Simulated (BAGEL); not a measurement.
**A workflow on Si2H6O (disiloxane)**

Wanted: the energy (HF/6-31G*), then a single-point energy (NEVPT2(2,2)/6-31G*), then a single-point energy (CASPT2(2,2)/6-31G*) of Si2H6O (disiloxane). 

The results are computed with BAGEL 1.2.2.

2 further runs of the same task are left out: 2 set aside as unsound or not needed.

## Step 1: The structure to begin with

The species is Si2H6O (9 atoms), meant as a singlet with charge 0. SMILES: `[SiH3]O[SiH3]`. The O2–Si3 distance was set to 2.614 Å, away from the relaxed value. At this shape a bond of the SMILES string is far longer than usual.

Bond lengths: Si1–O2 1.634 Å, Si1–H4 1.487 Å, Si1–H5 1.483 Å, Si1–H6 1.487 Å, Si3–H7 1.483 Å, Si3–H8 1.486 Å, Si3–H9 1.487 Å. Angles: O2–Si1–H4 110.2°, O2–Si1–H5 108.3°, O2–Si1–H6 110.2°, H4–Si1–H5 109.6°, H4–Si1–H6 109.0°, H5–Si1–H6 109.6°, H7–Si3–H8 109.6°, H7–Si3–H9 109.6°, H8–Si3–H9 109.0°. A long bond or contact: O2–Si3 2.614 Å.

## Step 2: The energy at HF/6-31G(d) (density fitting with svp-jkfit, spherical functions) (run 1)

File input.json:

```json
{ "bagel" : [

{
  "title" : "molecule",
  "basis" : "6-31gs.json",
  "df_basis" : "svp-jkfit",
  "angstrom" : "false",
  "geometry" : [
    { "atom" : "Si", "xyz" : [    -1.73911117,     3.27022019,    -3.01559471 ] },
    { "atom" : "O", "xyz" : [     0.40731535,     1.45292727,    -1.74165474 ] },
    { "atom" : "Si", "xyz" : [     1.46561489,    -1.96306640,     1.66626601 ] },
    { "atom" : "H", "xyz" : [    -3.77430841,     1.70915523,    -4.16103331 ] },
    { "atom" : "H", "xyz" : [    -0.51145060,     4.81934208,    -5.00112995 ] },
    { "atom" : "H", "xyz" : [    -2.86516118,     4.95226542,    -1.06757054 ] },
    { "atom" : "H", "xyz" : [     4.20326113,    -2.53814785,     1.51179980 ] },
    { "atom" : "H", "xyz" : [    -0.01759335,    -4.30026077,     1.18822199 ] },
    { "atom" : "H", "xyz" : [     0.84714532,    -0.99752973,     4.23092672 ] }
  ]
},

{
  "title" : "hf"
},

{
  "title" : "print",
  "file" : "orbitals.molden",
  "orbitals" : "true"
}

]}
```

The basis set 6-31G* is read from a file made from the Basis Set Exchange's data (not shown).

Command:

```bash
$ BAGEL_NUM_THREADS=1 BAGEL input.json > input.out
```

Standard output:

```text
* using 1 threads per process

  ===============================================================
  ===============================================================

  *** Geometry ***

  { "atom" : "Si", "xyz" : [     -1.739111,      3.270220,     -3.015595 ] },
  { "atom" : "O", "xyz" : [      0.407315,      1.452927,     -1.741655 ] },
  { "atom" : "Si", "xyz" : [      1.465615,     -1.963066,      1.666266 ] },
[... 5 lines of this table left out ...]
  { "atom" : "H", "xyz" : [      0.847145,     -0.997530,      4.230927 ] },

  Number of auxiliary basis functions:      441

  Since a DF basis is specified, we compute 2- and 3-index integrals:
    o Being stored without compression. Storage requirement is 0.014 GB

  Number of basis functions:       62
  Number of electrons      :       42

    * METHOD: MOLECULE                             0.18

  *** RHF ***

  === Nuclear Repulsion ===
   134.5157292742

      * DIIS with orbital gradients will be used.

  === RHF iteration (6-31gs.json) ===
      0       -655.79842803          0.02800565           0.05
      1       -655.78743200          0.03168172           0.05
      2       -656.08926098          0.00212154           0.04
[... 10 lines of this table left out ...]
     13       -656.09185466          0.00000001           0.05
    * SCF iteration converged.

    * Permanent dipole moment:
           (   -0.564020,     1.673464,    -1.655121) a.u.

    * METHOD: HF                                   0.75

    * METHOD: PRINT                                0.01

  ===============================================================
```

It took 1.2 s on 1 thread of Arm Neoverse V2, shared host; peak memory 0.15 GiB.

## Step 3: The energy at NEVPT2(2,2)/6-31G(d) (density fitting with svp-jkfit, spherical functions) (run 2)

File nevpt2.json:

```json
{ "bagel" : [

{
  "title" : "molecule",
  "basis" : "6-31gs.json",
  "df_basis" : "svp-jkfit",
  "angstrom" : false,
  "geometry" : [
    { "atom" : "Si", "xyz" : [ -1.73911117,  3.27022019, -3.01559471 ] },
    { "atom" : "O", "xyz" : [  0.40731535,  1.45292727, -1.74165474 ] },
    { "atom" : "Si", "xyz" : [  1.46561489, -1.96306640,  1.66626601 ] },
    { "atom" : "H", "xyz" : [ -3.77430841,  1.70915523, -4.16103331 ] },
    { "atom" : "H", "xyz" : [ -0.51145060,  4.81934208, -5.00112995 ] },
    { "atom" : "H", "xyz" : [ -2.86516118,  4.95226542, -1.06757054 ] },
    { "atom" : "H", "xyz" : [  4.20326113, -2.53814785,  1.51179980 ] },
    { "atom" : "H", "xyz" : [ -0.01759335, -4.30026077,  1.18822199 ] },
    { "atom" : "H", "xyz" : [  0.84714532, -0.99752973,  4.23092672 ] }
  ]
},
{ "title" : "hf" },
{ "title" : "casscf", "nstate" : 1, "nact" : 2, "nclosed" : 20, "nspin" : 0, "active" : [19, 22], "maxiter" : 200, "natocc" : true },
{
  "title" : "nevpt2",
  "nstate" : 1,
  "nact" : 2,
  "nclosed" : 20,
  "nspin" : 0,
  "active" : [19, 22],
  "maxiter" : 200,
  "natocc" : true,
  "ncore" : 11
},
{ "title" : "print", "file" : "orbitals.molden", "orbitals" : true }

]}
```

The basis set 6-31G* is read from a file made from the Basis Set Exchange's data (not shown).

Command:

```bash
$ BAGEL_NUM_THREADS=1 BAGEL nevpt2.json > nevpt2.out
```

Standard output:

```text
* using 1 threads per process

  ===============================================================
  ===============================================================

  *** Geometry ***

  { "atom" : "Si", "xyz" : [     -1.739111,      3.270220,     -3.015595 ] },
  { "atom" : "O", "xyz" : [      0.407315,      1.452927,     -1.741655 ] },
  { "atom" : "Si", "xyz" : [      1.465615,     -1.963066,      1.666266 ] },
[... 5 lines of this table left out ...]
  { "atom" : "H", "xyz" : [      0.847145,     -0.997530,      4.230927 ] },

[... 23 lines left out ...]
    * SCF iteration converged.
[... 1 line left out ...]
    * Permanent dipole moment:
[... 27 lines left out ...]
    * Second-order optimization converged. *
[... 9 lines left out ...]
     * ci vector, state   0, <S^2> = 0.0000
[... 3 lines left out ...]
    * METHOD: CASSCF                              10.01

    * freezing 11 orbitals

  === DF-NEVPT2 calculation ===

    * 3-index integral transformation done
    * assembly done

      NEVPT2 correlation energy:   -0.3130543875      0.06

          (+0)     -0.2154582178
          (+0)'    -0.0371266545
          (+1)     -0.0110981096
          (+1)'    -0.0000000000
          (+2)     -0.0006458124
          (-1)     -0.0450688247
          (-1)'     0.0000000000
          (-2)     -0.0036567684

      NEVPT2 total energy:       -656.4387484523

    * METHOD: NEVPT2                               0.14

    * METHOD: PRINT                                0.01

  ===============================================================
```

It took 11 s on 1 thread of Arm Neoverse V2, shared host; peak memory 0.15 GiB.

## Step 4: The energy at CASPT2(2,2)/6-31G(d) (density fitting with svp-jkfit, spherical functions) (run 3)

File job.json:

```json
{ "bagel": [

{
  "title": "molecule",
  "basis": "6-31gs.json",
  "df_basis": "svp-jkfit",
  "geometry": [
    { "atom": "Si", "xyz": [    -1.73911117,     3.27022019,    -3.01559471 ] },
    { "atom": "O", "xyz": [     0.40731535,     1.45292727,    -1.74165474 ] },
    { "atom": "Si", "xyz": [     1.46561489,    -1.96306640,     1.66626601 ] },
    { "atom": "H", "xyz": [    -3.77430841,     1.70915523,    -4.16103331 ] },
    { "atom": "H", "xyz": [    -0.51145060,     4.81934208,    -5.00112995 ] },
    { "atom": "H", "xyz": [    -2.86516118,     4.95226542,    -1.06757054 ] },
    { "atom": "H", "xyz": [     4.20326113,    -2.53814785,     1.51179980 ] },
    { "atom": "H", "xyz": [    -0.01759335,    -4.30026077,     1.18822199 ] },
    { "atom": "H", "xyz": [     0.84714532,    -0.99752973,     4.23092672 ] }
  ]
},

{ "title": "hf" },

{ "title": "casscf", "nstate": 1, "nact": 2, "nclosed": 20, "active": [19, 22], "maxiter": 200, "natocc": true },

{ "title": "print", "file": "orbitals.molden", "orbitals": true },

{ "title": "smith", "method": "caspt2", "ms": true, "xms": true, "sssr": true, "shift": 0.2, "shift_imag": true, "ncore": 11 }

]}
```

The basis set 6-31G* is read from a file made from the Basis Set Exchange's data (not shown).

Command:

```bash
$ BAGEL_NUM_THREADS=1 BAGEL job.json > job.out
```

Standard output:

```text
* using 1 threads per process

  ===============================================================
  ===============================================================

  *** Geometry ***

  { "atom" : "Si", "xyz" : [     -1.739111,      3.270220,     -3.015595 ] },
  { "atom" : "O", "xyz" : [      0.407315,      1.452927,     -1.741655 ] },
  { "atom" : "Si", "xyz" : [      1.465615,     -1.963066,      1.666266 ] },
[... 5 lines of this table left out ...]
  { "atom" : "H", "xyz" : [      0.847145,     -0.997530,      4.230927 ] },

[... 25 lines left out ...]
    * Permanent dipole moment:
[... 37 lines left out ...]
     * ci vector, state   0, <S^2> = 0.0000
[... 21 lines left out ...]
       #      aibj      arbs      arbi      airj      risj      airs      arst      rist         Etot      error   time
[... 10 lines left out ...]
      ------------------------------------------------------------------------------------------------------------------

    * CASPT2 energy : state  0     -656.4392024064
        w/o shift correction       -656.4371265765
        reference weight              0.8960444365

    * METHOD: SMITH                                0.29

  ===============================================================
```

Run time: 12 s. Hardware: 1 thread of Arm Neoverse V2, shared host; peak memory 0.15 GiB.

## Step 5: Outcome

| quantity | value |
| --- | --- |
| run 1, HF/6-31G*: total energy | -656.09185 Eh |
| run 1, HF/6-31G*: dipole moment | 6.15 D |
| run 1, HF/6-31G*: HOMO energy | -10.22 eV |
| run 1, HF/6-31G*: LUMO energy | -0.01 eV |
| run 1, HF/6-31G*: HOMO–LUMO gap | 10.20 eV |
| run 2, NEVPT2(2,2)/6-31G*: total energy | -656.43875 Eh |
| run 3, CASPT2(2,2)/6-31G*: total energy | -656.43920 Eh |

**Reading.** One bond (run 1, HF/6-31G*) is far stretched, which a spin-restricted single reference describes badly; a broken-symmetry solution may lie lower.
